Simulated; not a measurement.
Ideal-gas functions of `ClC1=NCO1` at 400 K and 1 bar, from a frequency run at PBE0-D4/def2-TZVP.

Molar mass 91.5 g/mol, point group Cs (symmetry number 1), electronic degeneracy 1, moments of inertia 34.467, 171.35, 202.479 u Å². Harmonic wavenumbers (cm⁻¹, unscaled): 260, 358, 544, 672, 883, 1025, 1032, 1062, 1108, 1199, 1342, 1493, 1666, 3101, 3179.

Use S(trans) = R[1.5 ln M + 2.5 ln T − 1.1517]; rotational temperatures θ = 24.2544 K / I; S(rot) = R[ln(√π/σ · √(T³/θAθBθC)) + 1.5]; for each mode x = 1.438777 ν̃/T, S = R[x/(eˣ − 1) − ln(1 − e⁻ˣ)] and H = RT x/(eˣ − 1); 1 cm⁻¹ = 0.0119627 kJ/mol; R = 8.31446 J/(mol·K).

Problem. By hand: the entropy, in J/(mol·K).

Solution. Translation 171.3. Rotation: θ = 0.7037, 0.1415, 0.1198 K, giving 110.4. Vibration, mode by mode: 9.17, 6.76, 3.94, 2.74, 1.51, 1.00, 0.98, 0.90, 0.78, 0.60, 0.39, 0.25, 0.15, 0.00, 0.00, in all 29.2. Electronic 0.0. Sum 310.9 J/(mol·K).

Problem. By hand: H − E and G − E in kJ/mol, counted from the electronic energy.

Solution. Zero-point energy ½ × 18924 × 0.0119627 = 113.2; thermal vibration 7.6; translation, rotation and pV give 4 RT = 13.3. H − E = 134.1 kJ/mol, and G − E = 134.1 − 400 × 310.9/1000 = 9.7 kJ/mol.

Vibration gives 9 % of the entropy.

Wall times of runs on this molecule (7 atoms): PBE0-D4/def2-TZVP relaxation, 24 s; PBE0-D4/def2-TZVP vibrational analysis, 1.9 min. They ran on 2 threads of Arm Neoverse V1. The hosts were shared, so the times are rough. The program was a development build.
